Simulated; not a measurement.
**One arrangement of a pair**

The pair of C2H4 (SMILES C=C, atoms 1–6) and CH3F (SMILES CF, atoms 7–11), both closed shells, in one local arrangement (a lower one may exist), relaxed at PBE0-D4/def2-TZVP:

C1  (-0.522, -0.733, -1.508)
C2  (0.254, 0.322, -1.700)
H3  (-0.115, -1.738, -1.461)
H4  (-1.596, -0.637, -1.394)
H5  (-0.154, 1.326, -1.752)
H6  (1.327, 0.225, -1.819)
C7  (0.156, 0.239, 1.868)
F8  (0.263, 0.418, 3.230)
H9  (0.989, 0.743, 1.373)
H10  (-0.789, 0.663, 1.523)
H11  (0.186, -0.828, 1.641)
(Å)

Program: an electronic-structure code. Basis: def2-TZVPPD, with def2-QZVPPD for the basis limit. Cores are frozen in the correlated methods. B3LYP uses VWN-RPA correlation. Extrapolation: Hartree–Fock as exp(−7.88 √X), correlation as X^−2.97. Interaction energies count from these two fragments, frozen as in the pair, with the counterpoise correction; negative means bound.

**Question.** What is the interaction energy by CCSD(T) at an estimated basis limit (MP2 extrapolated from triple and quadruple zeta, plus CCSD(T) − MP2 in triple zeta)? (An estimate is asked for; the value comes from the calculation.)

**Answer.** The calculation gives: -5.4 kJ/mol. Hartree–Fock alone gives 1.2 kJ/mol at the basis limit, so without correlation the pair would not bind at this distance. It counts from the two fragments frozen as in the pair.

The same quantity by other methods in triple zeta, and each one's difference from that estimate:
| method | E_int (kJ/mol) | difference |
| --- | --- | --- |
| PBE-D4 | -6.1 | -0.7 |
| revPBE-D4 | -4.9 | 0.4 |
| BLYP-D4 | -4.4 | 1.0 |
| r2SCAN-D4 | -5.6 | -0.3 |
| B97M-V | -5.3 | 0.1 |
| PBE0-D4 | -5.6 | -0.3 |
| B3LYP-D4 | -5.0 | 0.4 |
| HSE06-D4 | -5.6 | -0.3 |
| wB97X-V | -5.4 | 0.0 |
| wB97M-V | -5.3 | 0.1 |
| B2PLYP | -2.0 | 3.4 |
| HF | 1.2 | 6.5 |
| MP2 | -5.1 | 0.3 |
| CCSD | -3.9 | 1.5 |
| CCSD(T) | -4.8 | 0.6 |
Differences are method less estimate.

Basis-set superposition shift (counterpoise-corrected less uncorrected): CCSD(T) 1.6; MP2 1.6; HF 0.3; PBE0-D4 0.3; wB97M-V 0.3 kJ/mol.

T1 diagnostic: at most 0.011.

For scale, one of the runs: CCSD(T)/def2-TZVPPD, 270 basis functions, launched by `dft run in.yaml --threads 4 --pin off --events-out ev --progress --plain --max-ram 9574MiB`. Time: 93 s of wall clock on 4 CPU threads of an Intel Xeon Platinum 8488C; the host was shared. Peak host memory: 7.3 GiB.
